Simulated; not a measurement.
A nudged elastic band was laid between two geometries of BH4N + H2 (8 atoms, charge 0, multiplicity 1).

Theory: RKS B3LYP-D4/6-31G*.

```
movable images  : 7
climbing image  : yes
spring          : 5.0 eV/Å²
optimiser       : quadratic models (default)
start path      : through a guess of the saddle point
force threshold : 0.03 eV/Å
iteration limit : 60
end points      : relaxed
```

First end point:

```xyz
8
Properties=species:S:1:pos:R:3
B 0.101 -0.785 0.238
N 0.034 -0.260 1.528
H -0.830 -0.164 2.047
H 0.845 0.054 2.045
H 1.168 -0.866 -0.300
H -0.910 -1.136 -0.298
H -0.422 3.225 1.090
H -0.325 2.488 1.050
```

Last end point:

```xyz
8
Properties=species:S:1:pos:R:3
B 0.070 0.262 0.076
N -0.149 0.374 1.726
H -0.436 -0.522 2.121
H 0.712 0.658 2.194
H 0.946 -0.565 -0.058
H -1.007 -0.091 -0.350
H 0.392 1.379 -0.264
H -0.868 1.060 1.956
```

Which bonds break or form, and what moves?

Bonds broken: H7–H8. Bonds formed: B1–H7, N2–H8. BH4N + H2 becomes BH6N.

Give the energies along the band, and the barrier.

The run converged. The highest image is number 5 of 0 to 8, 43.1 kcal/mol above the first end and 42.0 kcal/mol above the last; the last end lies 1.1 kcal/mol above the first. Neighbouring images differ by up to 1.4 eV, so the band resolves the path poorly. A vibrational analysis at the climbing image gives one clearly imaginary mode, 1460i cm⁻¹: a first-order saddle point. The orbitals stay closed-shell, which can raise the energy where a bond breaks towards radicals; this wasn't checked here.

| image | path coordinate (Å) | energy (kcal/mol) | H7–H8 (Å) | B1–H7 (Å) | N2–H8 (Å) |
| --- | --- | --- | --- | --- | --- |
| 0 | 0.00 | 0.0 | 0.74 | 4.13 | 2.81 |
| 1 | 0.71 | 0.1 | 0.74 | 3.82 | 2.91 |
| 2 | 1.42 | 0.5 | 0.74 | 3.37 | 2.90 |
| 3 | 2.13 | 2.6 | 0.74 | 2.69 | 2.58 |
| 4 | 2.84 | 14.3 | 0.75 | 2.02 | 2.07 |
| 5 | 3.55 | 43.1 | 0.99 | 1.38 | 1.39 |
| 6 | 4.28 | 10.2 | 1.80 | 1.23 | 1.02 |
| 7 | 5.01 | 2.4 | 2.38 | 1.21 | 1.02 |
| 8 | 5.75 | 1.1 | 2.57 | 1.21 | 1.02 |

What is the geometry of the highest image?


```xyz
8
Properties=species:S:1:pos:R:3
B -0.006 0.106 0.281
N -0.048 0.250 1.852
H -0.855 -0.124 2.334
H 0.813 0.089 2.358
H 1.078 -0.129 -0.171
H -0.980 -0.392 -0.203
H -0.172 1.445 -0.014
H -0.170 1.311 0.963
```

Time of the run: 100 s on 1 thread of Arm Neoverse V1, with other jobs on the host, peak memory 0.09 GiB.
